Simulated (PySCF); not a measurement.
**ClFH3Si−, cut into parts across a bond: interaction energy**

Wanted: the interaction energy for `[SiH3]Cl` with `[F-]`.

Programs: PySCF 2.14.0. All values are calculated, for the isolated system unless a continuum is named. Atoms count from 0, parts from 1.

### Step 1. The system as given

6 atoms, charge -1, multiplicity 1; geometry: GFN2-xTB. Parts: 1 = atoms 0–4, `[SiH3]Cl`, charge 0; 2 = atom 5, `[F-]`, charge -1. In the given geometry Si0 and F5 of different parts are bonded (1.71 Å), so values for the parts refer to these atom groups.

### Step 2. Geometry optimisation at PBE0-D3(BJ)/def2-TZVPD

What the job is given:

```
{"job": {"xc": "PBE0", "basis": "def2-TZVPD", "d3": "d3bj", "grid": 3, "kind": "geom", "shake": 0.01}, "charge": -1, "multiplicity": 1, "parts": [{"atoms": "0-4", "charge": 0, "multiplicity": 1}, {"atoms": "5-5", "charge": -1, "multiplicity": 1}]}
Si    -0.573730    -0.330434    -0.277322
Cl     1.616140     0.327189     0.368417
H     -0.936849    -0.294300     1.133066
H      0.053152    -1.487646    -0.875752
H     -0.632480     0.935638    -1.049318
F     -2.165441    -0.750404    -0.745461
```

Run with:

```console
$ OMP_NUM_THREADS=1 python cluster_run.py task.json out
```

This one command runs all jobs of the session in turn.

Standard output:

```text
step   0  E = -851.18406479  max force = 0.014728
step   1  E = -851.18576891  max force = 0.004040
step   2  E = -851.18588360  max force = 0.001918
step   3  E = -851.18592701  max force = 0.001796
step   4  E = -851.18594581  max force = 0.001402
step   5  E = -851.18596013  max force = 0.000589
step   6  E = -851.18596206  max force = 0.000275
optimisation converged
```

Wall time 47 s (1 thread of Arm Neoverse V1, shared host); peak memory 0.6 GiB.

Step by step:

```tsv
step	energy from step 0 (eV)	largest force component (eV/Å)
0	0.0000	0.7573
1	-0.0464	0.2077
2	-0.0495	0.0986
3	-0.0507	0.0924
4	-0.0512	0.0721
5	-0.0516	0.0303
6	-0.0516	0.0141
```

Distances of close pairs at the start and the end, largest changes first:

```tsv
bond	before (Å)	after (Å)	change (Å)
Si0–Cl1	2.376	2.462	+0.086
Si0–H3	1.446	1.486	+0.040
Si0–H2	1.457	1.486	+0.030
Si0–F5	1.711	1.692	-0.019
Si0–H4	1.484	1.486	+0.002
```

The next job starts from the end point, and lists it.

```tsv
at the end point	value
point group (found at 0.08 Å tolerance)	C3v
rotational constants (GHz, main isotopes)	76.342, 2.151, 2.151
```

Contacts at the end point (a selection, picked against the atoms' radii; other short pairs can be missing):

```tsv
atoms	distance (Å)	kind (by distance and angle)	angle (°)
Si0···F5	1.69	bonding distance	–
```

Against the parts relaxed at this level the binding energy is -67.45 kcal/mol, without counterpoise.

### Step 3. Coupled-cluster interaction energy: CCSD(T) and MP2, 1.69 Å

What the job is given:

```
{"job": {"kind": "intercc", "basis": "aug-cc-pVDZ", "basis_mid": "aug-cc-pVTZ", "basis_large": "aug-cc-pVQZ"}, "charge": -1, "multiplicity": 1, "parts": [{"atoms": "0-4", "charge": 0, "multiplicity": 1}, {"atoms": "5-5", "charge": -1, "multiplicity": 1}]}
Si    -0.494726    -0.181708    -0.098106
Cl     1.763753     0.507810     0.596986
H     -0.795312    -0.159798     1.357493
H      0.194783    -1.365426    -0.674507
H     -0.496857     1.096851    -0.856140
F     -2.048672    -0.652662    -0.575467
```

Method: CCSD(T)/aug-cc-pVDZ and MP2/aug-cc-pVTZ, aug-cc-pVQZ counterpoise interaction energy, frozen core, gas phase.

Standard output:

```text
part 1, own basis, geometry of the cluster
final grid: 39792 points
cycle   1  E = -750.1227937323  dE = -3.470e-01  |g| = 3.858e-01  |ddm| = 3.228e+00
cycle   2  E = -750.1777470077  dE = -5.495e-02  |g| = 1.884e-01  |ddm| = 1.178e+00
cycle   3  E = -750.1873510731  dE = -9.604e-03  |g| = 2.963e-02  |ddm| = 3.099e-01
cycle   4  E = -750.1878594344  dE = -5.084e-04  |g| = 6.889e-03  |ddm| = 8.115e-02
cycle   5  E = -750.1878906961  dE = -3.126e-05  |g| = 1.395e-03  |ddm| = 1.897e-02
cycle   6  E = -750.1878922597  dE = -1.564e-06  |g| = 4.202e-04  |ddm| = 3.476e-03
cycle   7  E = -750.1878924190  dE = -1.593e-07  |g| = 9.836e-05  |ddm| = 1.252e-03
cycle   8  E = -750.1878924280  dE = -9.075e-09  |g| = 2.653e-05  |ddm| = 3.798e-04
cycle   9  E = -750.1878924286  dE = -5.684e-10  |g| = 9.622e-06  |ddm| = 8.007e-05
converged SCF energy = -750.1878924286

part 2, own basis, geometry of the cluster
final grid: 11608 points
cycle   1  E = -99.3550202149  dE = -3.012e-01  |g| = 7.108e-01  |ddm| = 4.305e-01
cycle   2  E = -99.3870143101  dE = -3.199e-02  |g| = 6.851e-01  |ddm| = 1.184e+00
cycle   3  E = -99.4507233523  dE = -6.371e-02  |g| = 2.691e-02  |ddm| = 5.264e-01
cycle   4  E = -99.4507942677  dE = -7.092e-05  |g| = 6.384e-03  |ddm| = 2.470e-02
cycle   5  E = -99.4507998036  dE = -5.536e-06  |g| = 5.254e-04  |ddm| = 6.456e-03
cycle   6  E = -99.4507998830  dE = -7.943e-08  |g| = 6.349e-05  |ddm| = 1.107e-03
cycle   7  E = -99.4507998838  dE = -7.742e-10  |g| = 5.742e-06  |ddm| = 9.425e-05
converged SCF energy = -99.4507998838

part 1, own basis, relaxed alone
final grid: 39792 points
cycle   1  E = -750.2254605403  dE = -1.355e-01  |g| = 2.873e-01  |ddm| = 3.473e+00
cycle   2  E = -750.2546899130  dE = -2.923e-02  |g| = 1.146e-01  |ddm| = 1.067e+00
cycle   3  E = -750.2584859294  dE = -3.796e-03  |g| = 2.617e-02  |ddm| = 2.045e-01
cycle   4  E = -750.2588395470  dE = -3.536e-04  |g| = 4.118e-03  |ddm| = 9.530e-02
cycle   5  E = -750.2588500044  dE = -1.046e-05  |g| = 9.318e-04  |ddm| = 1.646e-02
cycle   6  E = -750.2588506856  dE = -6.812e-07  |g| = 2.678e-04  |ddm| = 3.211e-03
cycle   7  E = -750.2588507406  dE = -5.498e-08  |g| = 6.553e-05  |ddm| = 7.643e-04
cycle   8  E = -750.2588507442  dE = -3.639e-09  |g| = 1.645e-05  |ddm| = 2.348e-04
cycle   9  E = -750.2588507444  dE = -1.979e-10  |g| = 4.017e-06  |ddm| = 6.099e-05
converged SCF energy = -750.2588507444

part 2, own basis, relaxed alone: E = -99.4507998838 (as before)

cluster
final grid: 6200 points
cycle   1  E = -849.8005048462  dE = -1.477e-01  |g| = 2.105e-01  |ddm| = 4.844e+00
cycle   2  E = -849.8148089216  dE = -1.430e-02  |g| = 1.232e-01  |ddm| = 1.092e+00
cycle   3  E = -849.8175360537  dE = -2.727e-03  |g| = 3.595e-02  |ddm| = 2.818e-01
cycle   4  E = -849.8182589334  dE = -7.229e-04  |g| = 5.669e-03  |ddm| = 2.009e-01
cycle   5  E = -849.8182776010  dE = -1.867e-05  |g| = 1.850e-03  |ddm| = 4.006e-02
cycle   6  E = -849.8182790311  dE = -1.430e-06  |g| = 4.143e-04  |ddm| = 1.329e-02
cycle   7  E = -849.8182791222  dE = -9.113e-08  |g| = 8.226e-05  |ddm| = 2.417e-03
cycle   8  E = -849.8182791254  dE = -3.170e-09  |g| = 1.458e-05  |ddm| = 4.546e-04
cycle   9  E = -849.8182791255  dE = -1.779e-10  |g| = 4.316e-06  |ddm| = 7.339e-05
converged SCF energy = -849.8182791255

part 1 in the basis of the cluster
final grid: 6200 points
cycle   1  E = -750.1880789482  dE = -1.840e-04  |g| = 2.299e-03  |ddm| = 7.140e-01
cycle   2  E = -750.1880801317  dE = -1.183e-06  |g| = 2.314e-04  |ddm| = 6.604e-02
cycle   3  E = -750.1880801521  dE = -2.041e-08  |g| = 2.991e-05  |ddm| = 7.615e-03
cycle   4  E = -750.1880801525  dE = -3.831e-10  |g| = 1.048e-05  |ddm| = 3.762e-04
converged SCF energy = -750.1880801525

part 2 in the basis of the cluster
final grid: 6200 points
cycle   1  E = -99.4509449461  dE = -1.390e-04  |g| = 2.567e-03  |ddm| = 1.961e-01
cycle   2  E = -99.4509470363  dE = -2.090e-06  |g| = 3.527e-04  |ddm| = 2.917e-02
cycle   3  E = -99.4509471171  dE = -8.079e-08  |g| = 6.758e-05  |ddm| = 7.329e-03
cycle   4  E = -99.4509471198  dE = -2.650e-09  |g| = 3.770e-05  |ddm| = 1.068e-03
cycle   5  E = -99.4509471202  dE = -4.219e-10  |g| = 5.658e-06  |ddm| = 3.184e-04
converged SCF energy = -99.4509471202

Interaction energy (kcal/mol)
  counterpoise     -105.652
  uncorrected      -107.319
  dispersion part     0.000
  deformation        41.096
  binding           -64.556

Decomposition of the uncorrected value (kcal/mol)
  electrostatic    -174.483
  Pauli             165.617
  orbital          -103.822
  dispersion          0.000
  correlation         5.368

Charge of each part in the cluster: -0.240 -0.760
part 1, own basis, geometry of the cluster
final grid: 39792 points
cycle   1  E = -750.1300568909  dE = -3.495e-01  |g| = 3.868e-01  |ddm| = 3.421e+00
cycle   2  E = -750.1852415311  dE = -5.518e-02  |g| = 1.905e-01  |ddm| = 1.029e+00
cycle   3  E = -750.1948710200  dE = -9.629e-03  |g| = 3.090e-02  |ddm| = 4.590e-01
cycle   4  E = -750.1953977525  dE = -5.267e-04  |g| = 7.500e-03  |ddm| = 8.438e-02
cycle   5  E = -750.1954344984  dE = -3.675e-05  |g| = 1.497e-03  |ddm| = 2.070e-02
cycle   6  E = -750.1954363770  dE = -1.879e-06  |g| = 4.116e-04  |ddm| = 4.453e-03
cycle   7  E = -750.1954365389  dE = -1.618e-07  |g| = 9.349e-05  |ddm| = 1.480e-03
cycle   8  E = -750.1954365472  dE = -8.324e-09  |g| = 2.562e-05  |ddm| = 3.149e-04
cycle   9  E = -750.1954365477  dE = -5.690e-10  |g| = 9.096e-06  |ddm| = 8.829e-05
converged SCF energy = -750.1954365477

part 2, own basis, geometry of the cluster
final grid: 11608 points
cycle   1  E = -99.3610450540  dE = -3.002e-01  |g| = 7.112e-01  |ddm| = 4.477e-01
cycle   2  E = -99.3928414815  dE = -3.180e-02  |g| = 6.900e-01  |ddm| = 1.136e+00
cycle   3  E = -99.4573742496  dE = -6.453e-02  |g| = 2.777e-02  |ddm| = 5.164e-01
cycle   4  E = -99.4574472301  dE = -7.298e-05  |g| = 6.603e-03  |ddm| = 2.254e-02
cycle   5  E = -99.4574528073  dE = -5.577e-06  |g| = 4.413e-04  |ddm| = 5.650e-03
cycle   6  E = -99.4574528702  dE = -6.281e-08  |g| = 8.745e-05  |ddm| = 9.236e-04
cycle   7  E = -99.4574528722  dE = -2.029e-09  |g| = 6.143e-06  |ddm| = 1.856e-04
cycle   8  E = -99.4574528722  dE = -8.399e-12  |g| = 3.541e-07  |ddm| = 1.060e-05
converged SCF energy = -99.4574528722

part 1, own basis, relaxed alone
final grid: 39792 points
cycle   1  E = -750.2339880818  dE = -1.393e-01  |g| = 2.877e-01  |ddm| = 3.594e+00
cycle   2  E = -750.2634089629  dE = -2.942e-02  |g| = 1.188e-01  |ddm| = 6.399e-01
cycle   3  E = -750.2672688573  dE = -3.860e-03  |g| = 2.709e-02  |ddm| = 2.608e-01
cycle   4  E = -750.2676415525  dE = -3.727e-04  |g| = 4.673e-03  |ddm| = 6.368e-02
cycle   5  E = -750.2676545205  dE = -1.297e-05  |g| = 1.008e-03  |ddm| = 1.181e-02
cycle   6  E = -750.2676553287  dE = -8.081e-07  |g| = 2.749e-04  |ddm| = 2.727e-03
cycle   7  E = -750.2676553923  dE = -6.366e-08  |g| = 6.095e-05  |ddm| = 9.149e-04
cycle   8  E = -750.2676553956  dE = -3.276e-09  |g| = 1.524e-05  |ddm| = 2.172e-04
cycle   9  E = -750.2676553958  dE = -1.720e-10  |g| = 3.957e-06  |ddm| = 6.548e-05
converged SCF energy = -750.2676553958

part 2, own basis, relaxed alone: E = -99.4574528722 (as before)

cluster
final grid: 6200 points
cycle   1  E = -849.8164761219  dE = -1.486e-01  |g| = 2.127e-01  |ddm| = 2.130e+00
cycle   2  E = -849.8308881417  dE = -1.441e-02  |g| = 1.250e-01  |ddm| = 4.496e-01
cycle   3  E = -849.8336476093  dE = -2.759e-03  |g| = 3.656e-02  |ddm| = 1.497e-01
cycle   4  E = -849.8343775054  dE = -7.299e-04  |g| = 5.786e-03  |ddm| = 1.249e-01
cycle   5  E = -849.8343965565  dE = -1.905e-05  |g| = 1.921e-03  |ddm| = 1.848e-02
cycle   6  E = -849.8343980570  dE = -1.500e-06  |g| = 4.534e-04  |ddm| = 5.929e-03
cycle   7  E = -849.8343981642  dE = -1.072e-07  |g| = 8.868e-05  |ddm| = 2.305e-03
cycle   8  E = -849.8343981680  dE = -3.755e-09  |g| = 1.537e-05  |ddm| = 5.762e-04
cycle   9  E = -849.8343981682  dE = -2.051e-10  |g| = 4.526e-06  |ddm| = 7.893e-05
converged SCF energy = -849.8343981682

part 1 in the basis of the cluster
final grid: 6200 points
cycle   1  E = -750.1954775192  dE = -3.794e-05  |g| = 1.129e-03  |ddm| = 5.769e-01
cycle   2  E = -750.1954777065  dE = -1.873e-07  |g| = 1.093e-04  |ddm| = 4.224e-02
cycle   3  E = -750.1954777094  dE = -2.880e-09  |g| = 1.560e-05  |ddm| = 4.897e-03
cycle   4  E = -750.1954777095  dE = -9.663e-11  |g| = 4.588e-06  |ddm| = 3.896e-04
converged SCF energy = -750.1954777095

part 2 in the basis of the cluster
final grid: 6200 points
cycle   1  E = -99.4575040892  dE = -4.444e-05  |g| = 1.325e-03  |ddm| = 1.991e-01
cycle   2  E = -99.4575047356  dE = -6.464e-07  |g| = 1.785e-04  |ddm| = 2.398e-02
cycle   3  E = -99.4575047655  dE = -2.994e-08  |g| = 6.690e-05  |ddm| = 4.680e-03
cycle   4  E = -99.4575047670  dE = -1.421e-09  |g| = 2.032e-05  |ddm| = 4.585e-04
cycle   5  E = -99.4575047673  dE = -3.412e-10  |g| = 2.383e-06  |ddm| = 3.799e-04
converged SCF energy = -99.4575047673

Interaction energy (kcal/mol)
  counterpoise     -108.085
  uncorrected      -108.985
  dispersion part     0.000
  deformation        42.135
  binding           -65.950

Decomposition of the uncorrected value (kcal/mol)
  electrostatic    -173.752
  Pauli             164.364
  orbital          -104.504
  dispersion          0.000
  correlation         4.907

Charge of each part in the cluster: -0.240 -0.760
part 1 in the basis of the cluster: E(HF) = -750.162026593  E2 = -0.264173526  E(CCSD corr) = -0.300899343  (T) = -0.008876395
part 2 in the basis of the cluster: E(HF) = -99.428626823  E2 = -0.239796624  E(CCSD corr) = -0.236492515  (T) = -0.006581259
cluster: E(HF) = -849.759035306  E2 = -0.489766199  E(CCSD corr) = -0.524002302  (T) = -0.012969586

Counterpoise interaction energy (kcal/mol)
  hf_small                -105.661
  mp2_small                -96.748
  ccsd_small               -97.259
  ccsdt_small              -95.698
  hf_large                -113.840
  mp2_large               -108.085
  hf_middle               -112.482
  mp2_middle              -105.652
  scs_mp2_large           -107.383
  mp2_limit               -108.869
  ccsdt_less_mp2             1.050
  ccsdt_limit_estimate    -107.819
  bsse_mp2_large             0.900
```

Wall time 2 min (1 thread of Arm Neoverse V1, shared host); peak memory 1.4 GiB.

Contacts at this geometry (a selection, picked against the atoms' radii; other short pairs can be missing):

```tsv
atoms	distance (Å)	kind (by distance and angle)	angle (°)
Si0···F5	1.69	bonding distance	–
```

Differences are taken before rounding.

```tsv
method	interaction energy (kcal/mol)	from CCSD(T), limit estimate (kcal/mol)
HF/aug-cc-pVDZ	-105.66	+2.16
MP2/aug-cc-pVDZ	-96.75	+11.07
CCSD/aug-cc-pVDZ	-97.26	+10.56
CCSD(T)/aug-cc-pVDZ	-95.70	+12.12
HF/aug-cc-pVQZ	-113.84	-6.02
MP2/aug-cc-pVQZ	-108.08	-0.27
SCS-MP2/aug-cc-pVQZ	-107.38	+0.44
MP2, extrapolated	-108.87	-1.05
CCSD(T), limit estimate	-107.82	0
```

These energies keep the parts at their geometry in the cluster; deforming them to it costs 42.13 kcal/mol (MP2).

At this geometry Si0 and F5 of different parts are bonded (1.69 Å), so this energy is mostly that of cutting a chemical bond between strained fragments, not an intermolecular interaction.

[end of part 1 of 4]
